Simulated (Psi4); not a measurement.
# C2F2 (SMILES FC#CF) at DSD-PBEP86/cc-pVTZ (density fitting for correlation)

What is the vertical ionisation energy of C2F2 at DSD-PBEP86/cc-pVTZ (density fitting for correlation)? 

The results are computed with Psi4 1.11.

2 further runs of the same task are left out: 2 set aside as unsound or not needed.

### 1 The system as given

The species is C2F2 (4 atoms), meant as a singlet with charge 0. SMILES: `FC#CF`. The shape is that of a PBE0-D4/def2-TZVP optimisation.

Bond lengths: F1–C2 1.277 Å, C2–C3 1.184 Å, C3–F4 1.277 Å. Angles: F1–C2–C3 180.0°, C2–C3–F4 180.0°.

### 2 The energy at DSD-PBEP86/cc-pVTZ (density fitting for correlation)

Contents of job.json:

```json
{
 "schema_name": "qcschema_input",
 "schema_version": 1,
 "molecule": {
  "schema_name": "qcschema_molecule",
  "schema_version": 2,
  "symbols": ["F", "C", "C", "F"],
  "geometry": [-0.25775864, 0.24188494, 3.50128456, -0.06368377, 0.05706973, 1.10208828, 0.11602918, -0.11413946, -1.12136348, 0.31010406, -0.29895467, -3.52055977],
  "molecular_charge": 0,
  "molecular_multiplicity": 1,
  "fix_symmetry": "c1",
  "fix_com": true,
  "fix_orientation": true
 },
 "driver": "energy",
 "model": {
  "method": "dsd-pbep86",
  "basis": "cc-pVTZ"
 },
 "keywords": {
  "puream": true,
  "e_convergence": 1e-09,
  "d_convergence": 1e-08,
  "scf_type": "pk",
  "dft_radial_points": 99,
  "dft_spherical_points": 590,
  "num_frozen_docc": 4
 }
}
```

On the command line:

```
psi4 --qcschema job.json -n 1 --memory 1600MB
```

stdout:

```text
Psi4 1.11 release

   => Loading Basis Set <=

    Name: CC-PVTZ
    Role: ORBITAL
    Keyword: BASIS

         ---------------------------------------------------------
                                   SCF
                              RKS Reference
                        1 Threads,   1525 MiB Core
         ---------------------------------------------------------

  ==> Geometry <==

    Molecular point group: c1
    Full point group: C1

    Geometry (in Bohr), charge = 0, multiplicity = 1:

       Center              X                  Y                   Z               Mass
    ------------   -----------------  -----------------  -----------------  -----------------
         F           -0.257758640000     0.241884940000     3.501284560000    18.998403162730
         C           -0.063683770000     0.057069730000     1.102088280000    12.000000000000
         C            0.116029180000    -0.114139460000    -1.121363480000    12.000000000000
         F            0.310104060000    -0.298954670000    -3.520559770000    18.998403162730

  Running in c1 symmetry.

  Rotational constants: A =    693.65881  B =      0.11938  C =      0.11936 [cm^-1]
  Rotational constants: A = 20795367.84837  B =   3579.01609  C =   3578.40022 [MHz]
  Nuclear repulsion =   95.510997052494560

  Charge       = 0
  Multiplicity = 1
  Electrons    = 30
  Nalpha       = 15
  Nbeta        = 15

  ==> Algorithm <==

  SCF Algorithm Type is PK.
  DIIS enabled.
  MOM disabled.
  Fractional occupation disabled.
  Guess Type is SAD.
  Energy threshold   = 1.00e-09
  Density threshold  = 1.00e-08
  Integral threshold = 1.00e-12

  ==> Primary Basis <==

  Basis Set: CC-PVTZ
    Blend: CC-PVTZ
    Number of shells: 40
    Number of basis functions: 120
    Number of Cartesian functions: 140
    Spherical Harmonics?: true
    Max angular momentum: 3

  ==> DFT Potential <==

   => LibXC <=

    Version 7.1.2

   => Composite Functional: DSD-PBEP86 <=

    DSD-PBEP86 SCS Double Hybrid XC Functional (not dispersion corrected)

    Deriv               =              1
    GGA                 =           TRUE
    Meta                =          FALSE

    Exchange Hybrid     =           TRUE
    MP2 Hybrid          =           TRUE

   => Exchange Functionals <=

    0.2800     XC_GGA_X_PBE

   => Exact (HF) Exchange <=

    0.7200               HF

   => Correlation Functionals <=

    0.4400     XC_GGA_C_P86

   => MP2 Correlation <=

    MP2 SCS Hybrid      =           TRUE
    MP2 OS Alpha        =       0.510000
    MP2 SS Alpha        =       0.360000

   => LibXC Density Thresholds  <==

    XC_GGA_C_P86:  1.00E-15
    XC_GGA_X_PBE:  1.00E-15

   => Molecular Quadrature <=

    Radial Scheme          =       TREUTLER
    Pruning Scheme         =           NONE
    Nuclear Scheme         =       TREUTLER

    Blocking Scheme        =         OCTREE
    BS radius alpha        =              1
    Pruning alpha          =              1
    Radial Points          =             99
    Spherical Points       =            590
    Total Points           =         223764
    Total Blocks           =           1710
    Max Points             =            256
    Max Functions          =            120
    Weights Tolerance      =       1.00E-15

  ==> Integral Setup <==

  Using in-core PK algorithm.
   Calculation information:
      Number of atoms:                   4
      Number of AO shells:              40
      Number of primitives:            104
      Number of atomic orbitals:       140
      Number of basis functions:       120

      Integral cutoff                 1.00e-12
      Number of threads:                 1

  Performing in-core PK
  Using 52714860 doubles for integral storage.
  We computed 295503 shell quartets total.
  Whereas there are 336610 unique shell quartets.

  ==> DiskJK: Disk-Based J/K Matrices <==

    J tasked:                  Yes
    K tasked:                  Yes
    wK tasked:                  No
    Memory [MiB]:             1029
    Schwarz Cutoff:          1E-12

  Cached 16.7% of DFT collocation blocks in 0.098 [GiB].

  Minimum eigenvalue in the overlap matrix is 3.3425848021E-04.
  Reciprocal condition number of the overlap matrix is 7.1336972518E-05.
    Using symmetric orthogonalization.

  ==> Pre-Iterations <==

  SCF Guess: Superposition of Atomic Densities via on-the-fly atomic UHF (no occupation information).

   -------------------------
    Irrep   Nso     Nmo
   -------------------------
     A        120     120
   -------------------------
    Total     120     120
   -------------------------

  ==> Iterations <==

                        Total Energy        Delta E     RMS |[F,P]|

   @RKS iter SAD:  -274.55758375902968   -2.74558e+02   0.00000e+00
   @RKS iter   1:  -275.01386745903744   -4.56284e-01   2.74445e-03 DIIS/ADIIS
   @RKS iter   2:  -275.04773268908042   -3.38652e-02   8.22085e-04 DIIS/ADIIS
   @RKS iter   3:  -275.05118021423510   -3.44753e-03   1.28409e-04 DIIS/ADIIS
   @RKS iter   4:  -275.05131429190584   -1.34078e-04   5.93398e-05 DIIS
   @RKS iter   5:  -275.05133584194778   -2.15500e-05   2.43638e-05 DIIS
   @RKS iter   6:  -275.05133895125437   -3.10931e-06   3.86739e-06 DIIS
   @RKS iter   7:  -275.05133913554278   -1.84288e-07   4.17689e-07 DIIS
   @RKS iter   8:  -275.05133913794151   -2.39874e-09   5.04317e-08 DIIS
   @RKS iter   9:  -275.05133913797528   -3.37650e-11   4.79687e-09 DIIS
  Energy and wave function converged.

  ==> Post-Iterations <==

   Electrons on quadrature grid:
      Ntotal   =   29.9999999262 ; deviation = -7.378e-08

    Orbital Energies [Eh]
    ---------------------

    Doubly Occupied:

       1A    -25.818960     2A    -25.818958     3A    -10.969562
       4A    -10.965862     5A     -1.571484     6A     -1.569749
       7A     -0.980634     8A     -0.803384     9A     -0.764491
      10A     -0.692671    11A     -0.692671    12A     -0.672395
      13A     -0.672395    14A     -0.382355    15A     -0.382355

    Virtual:

      16A      0.141504    17A      0.166274    18A      0.192776
      19A      0.192776    20A      0.346792    21A      0.353760
      22A      0.353760    23A      0.448239    24A      0.461029
      25A      0.461029    26A      0.591128    27A      0.594883
      28A      0.655699    29A      0.655699    30A      0.800384
      31A      0.907752    32A      0.907752    33A      0.955006
      34A      0.955006    35A      0.972273    36A      1.003475
      37A      1.003475    38A      1.051709    39A      1.051709
      40A      1.237649    41A      1.427025    42A      1.427025
      43A      1.431854    44A      1.668593    45A      1.966755
      46A      2.026220    47A      2.026220    48A      2.098339
      49A      2.098339    50A      2.136811    51A      2.177918
      52A      2.177918    53A      2.395235    54A      2.395235
      55A      2.502021    56A      2.645027    57A      2.645027
      58A      2.645346    59A      2.645346    60A      2.761295
      61A      2.783250    62A      2.783250    63A      2.831061
      64A      2.891826    65A      2.891826    66A      2.919664
      67A      2.919664    68A      2.976511    69A      3.072146
      70A      3.072146    71A      3.145396    72A      3.145396
      73A      3.185278    74A      3.185278    75A      3.388396
      76A      3.388396    77A      3.513677    78A      3.898520
      79A      3.898520    80A      4.089167    81A      4.089167
      82A      4.198670    83A      4.669339    84A      4.879697
      85A      4.879697    86A      5.132902    87A      5.185633
      88A      5.185633    89A      5.686727    90A      5.686727
      91A      5.808116    92A      6.631844    93A      6.977403
      94A      7.133928    95A      7.133928    96A      7.136768
      97A      7.136768    98A      7.225220    99A      7.225220
     100A      7.365986   101A      7.365986   102A      7.792636
     103A      7.792636   104A      7.847412   105A      8.341510
     106A      8.341510   107A      8.345991   108A      8.627119
     109A      8.627120   110A      8.668360   111A      8.668360
     112A      9.212681   113A      9.212681   114A      9.260657
     115A      9.260657   116A      9.410082   117A      9.655939
     118A     12.386540   119A     12.829190   120A     16.895293

    Final Occupation by Irrep:
              A
    DOCC [    15 ]
    NA   [    15 ]
    NB   [    15 ]

  @RKS Final Energy:  -275.05133913797528

   => Energetics <=

    Nuclear Repulsion Energy =             95.5109970524945595
    One-Electron Energy =                -569.1695860321749478
    Two-Electron Energy =                 207.6208228490046395
    DFT Exchange-Correlation Energy =      -9.0135730072995219
    Empirical Dispersion Energy =           0.0000000000000000
    VV10 Nonlocal Energy =                  0.0000000000000000
    Total Energy =                       -275.0513391379752761

Computation Completed

Properties will be evaluated at   0.000000,   0.000000,   0.000000 [a0]

Properties computed using the SCF density matrix

 Multipole Moments:

 ------------------------------------------------------------------------------------
     Multipole            Electronic (a.u.)      Nuclear  (a.u.)        Total (a.u.)
 ------------------------------------------------------------------------------------

 L = 1.  Multiply by 2.5417464519 to convert [e a0] to [Debye]
 Dipole X            :         -0.7851812            0.7851812           -0.0000000
 Dipole Y            :          0.8560460           -0.8560460            0.0000000
 Dipole Z            :          0.2891281           -0.2891281            0.0000000
 Magnitude           :                                                    0.0000000

 ------------------------------------------------------------------------------------

	total time  =         14 seconds =       0.23 minutes

   => Loading Basis Set <=

    Name: (CC-PVTZ AUX)
    Role: RIFIT
    Keyword: DF_BASIS_MP2

	 --------------------------------------------------------
	                          DF-MP2
	      2nd-Order Density-Fitted Moller-Plesset Theory
	              RMP2 Wavefunction,   1 Threads

	 --------------------------------------------------------

   => Auxiliary Basis Set <=

  Basis Set: (CC-PVTZ AUX)
    Blend: CC-PVTZ-RI
    Number of shells: 92
    Number of basis functions: 324
    Number of Cartesian functions: 404
    Spherical Harmonics?: true
    Max angular momentum: 4

	 --------------------------------------------------------
	                 NBF =   120, NAUX =   324
	 --------------------------------------------------------
	   CLASS    FOCC     OCC    AOCC    AVIR     VIR    FVIR
	   PAIRS       4      15      11     105     105       0
	 --------------------------------------------------------

	-----------------------------------------------------------
	 ==================> DF-MP2 Energies <====================
	-----------------------------------------------------------
	 Reference Energy          =    -275.0513391379752761 [Eh]
	 Singles Energy            =      -0.0000000000000000 [Eh]
	 Same-Spin Energy          =      -0.2311411341888667 [Eh]
	 Opposite-Spin Energy      =      -0.6436785380186485 [Eh]
	 Correlation Energy        =      -0.8748196722075152 [Eh]
	 Total Energy              =    -275.9261588101828124 [Eh]
	-----------------------------------------------------------
	 ================> DF-SCS-MP2 Energies <==================
	-----------------------------------------------------------
	 SCS Same-Spin Scale       =       0.3600000000000000 [-]
	 SCS Opposite-Spin Scale   =       0.5100000000000000 [-]
	 SCS Same-Spin Energy      =      -0.0832108083079920 [Eh]
	 SCS Opposite-Spin Energy  =      -0.3282760543895107 [Eh]
	 SCS Correlation Energy    =      -0.8494612903520004 [Eh]
	 SCS Total Energy          =    -275.9008004283272726 [Eh]
	-----------------------------------------------------------

    DSD-PBEP86 Energy Summary
    -------------------------
    DFT Reference Energy                  =  -275.0513391379752761
    Scaled MP2 Correlation                =    -0.4114868626975027
    @Final double-hybrid DFT total energy =  -275.4628260006728055

	total time  =          0 seconds =       0.00 minutes

    Psi4 run time: 0:00:13.82
```

The result, in JSON:

```text
{
 "driver": "energy",
 "model": {
  "method": "dsd-pbep86",
  "basis": "cc-pVTZ"
 },
 "success": true,
 "return_result": -275.4628260006728,
 "properties": {
  "calcinfo_nbasis": 120,
  "calcinfo_nmo": 120,
  "calcinfo_nalpha": 15,
  "calcinfo_nbeta": 15,
  "calcinfo_natom": 4,
  "nuclear_repulsion_energy": 95.51099705249456,
  "return_energy": -275.4628260006728,
  "scf_one_electron_energy": -569.169586032175,
  "scf_two_electron_energy": 207.62082284900464,
  "scf_xc_energy": -9.013573007299522,
  "scf_dipole_moment": [-1.2153166251138714e-09, 8.958540576031737e-10, 1.190750875679214e-08],
  "scf_total_energy": -275.0513391379753,
  "scf_iterations": 9
 }
}
```

Wall time 16 s (1 thread of Intel Xeon Platinum 8488C (Sapphire Rapids), shared host); peak memory 0.74 GiB.

[end of part 1 of 2]
